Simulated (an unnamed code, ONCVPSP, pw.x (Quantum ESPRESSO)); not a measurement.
## curium (Cm): does the ONCV potential hold in the solid?

Cm (Z = 96), optimised norm-conserving Vanderbilt (ONCV), made with ONCVPSP 4.0.1 (PBE, scalar-relativistic). Core [Xe] 4f14 5d10, reference 5f7 6s2 6p6 6d1 7s1 7p1. Waves: 6s+7s: rc 1.75 bohr, ncon 4, nbas 7, qcut 5.3 1/bohr, 2 projectors; 6p+7p: rc 3.30 bohr, ncon 3, nbas 7, qcut 5.3 1/bohr, 2 projectors; 6d: rc 3.35 bohr, ncon 4, nbas 8, qcut 3.9 1/bohr, 2 projectors, debl 1.5 Ha; 5f: rc 1.50 bohr, ncon 3, nbas 8, qcut 11 1/bohr, 2 projectors, debl 2.3 Ha. Local part: polynomial inside 1.30 bohr (lpopt 4, dvloc0 0 Ha). Core correction: none.

Atomic tests: cutoffs needed: 48 Ha and 53 Ha (the cutoffs (Ha) at which the residual kinetic energy of the hardest occupied pseudo-wave falls to 1 and 0.1 mHa per electron); ghost test: no bound ghost flagged; GHOST(+) flagged for s at 56.6 eV; largest excitation error: -9.1 meV (all-electron minus pseudo) for 5f7 6s2 6p6 6d1 7s0 7p0, out of 4 test configurations.

Crystal test: bcc Cm in pw.x 7.5, no spin, 12³ k-points, Fermi–Dirac smearing 0.01 Ry, cutoffs 125/500 Ry. The reference is all-electron LAPW (unnamed code) with the same functional, mesh and smearing; V0 and B0 come from Birch–Murnaghan fits to the pressures at five volumes. Errors are pseudo minus all-electron; Δ is the rms difference of the E(V) curves that follow from these fits, minima aligned, over ±6 % about the mean V0. Mesh and smearing are coarse, so the numbers serve the comparison and aren't converged zero-temperature values; the lattice is a test structure that the element need not adopt. Spin polarisation and strong correlation are left out, which matters for this element.

The all-electron pressure does not pass through zero within these volumes, so pressures are compared.

Problem. How far does the potential miss the all-electron equation of state?

Solution. mean pressure error (GPa): +0.36. The largest radius (3.35 bohr) exceeds half the bond length (3.20 bohr), so the spheres overlap, which is one possible source of error among others.

| V (Å³/atom) | P all-electron (GPa) | P pseudo (GPa) |
| --- | --- | --- |
| 28.474 | -12.71 | -11.82 |
| 29.224 | -12.40 | -11.87 |
| 29.973 | -12.09 | -11.80 |
| 30.722 | -11.78 | -11.68 |
| 31.472 | -11.48 | -11.48 |

Problem. At the middle volume, how do free energy and pressure move when the wave cutoff is lowered (ecutrho kept at four times it)?

Solution.

```json
{"cutoff (Ry)": "56", "shift of F (meV/atom)": "+24799.8", "shift of P (GPa)": "-410.34"}
{"cutoff (Ry)": "75", "shift of F (meV/atom)": "+3722.9", "shift of P (GPa)": "-121.07"}
{"cutoff (Ry)": "100", "shift of F (meV/atom)": "+74.3", "shift of P (GPa)": "-5.38"}
```

The run at the middle volume (72 k-points, 15 iterations) took about 61 s on one core of a shared host (AMD EPYC 9R45 96-Core Processor, 96 threads, 376 GiB, load 31).
